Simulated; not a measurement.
Born–Oppenheimer molecular dynamics of AlClH2 (4 atoms, charge 0, multiplicity 1). It starts at the highest image of a converged band. Of that band: Neighbouring images differ by up to 1.4 eV, so the band resolves the path poorly. A vibrational analysis at the climbing image gives one clearly imaginary mode, 792i cm⁻¹: a first-order saddle point.

Level of theory: RKS B3LYP-D4/def2-mTZVP.

```yaml
ensemble: NVE (velocity Verlet)
time_step: 0.5 fs
steps_asked: 200
starting_velocities_drawn_for: 100 K
seed: 9573
```

First frame:

```xyz
4
Properties=species:S:1:pos:R:3
Al 0.230 0.000 -0.649
Cl 1.339 0.000 1.828
H 1.718 0.000 0.255
H -1.340 0.000 -0.309
```

**Question.** How far do the bonds stretch over the last three quarters of this one trajectory? (Pairs bonded in most of those frames.)

**Answer.** 
```json
{"bond": "Al1–Cl2", "mean (Å)": "2.272", "spread (Å)": "0.256", "shortest": "1.87", "longest": "2.63"}
{"bond": "Al1–H3", "mean (Å)": "1.671", "spread (Å)": "0.134", "shortest": "1.43", "longest": "1.88"}
{"bond": "Al1–H4", "mean (Å)": "1.667", "spread (Å)": "0.118", "shortest": "1.49", "longest": "1.90"}
```

Mean temperature of the second half: 5416 K. The conserved energy stayed within 0.83 meV per atom of its start (net change -0.22 meV per atom), so the integration is sound. The kinetic energy rose, since the run started high on the potential surface and went downhill. A run of 0.1 ps of so small a system gives no equilibrium averages. The orbitals stay closed-shell, which can raise the energy where a bond breaks towards radicals; this wasn't checked here.

Run time: 93 s on 1 thread of Intel(R) Xeon(R) 6975P-C (Granite Rapids), on a shared host, peak memory 0.11 GiB.
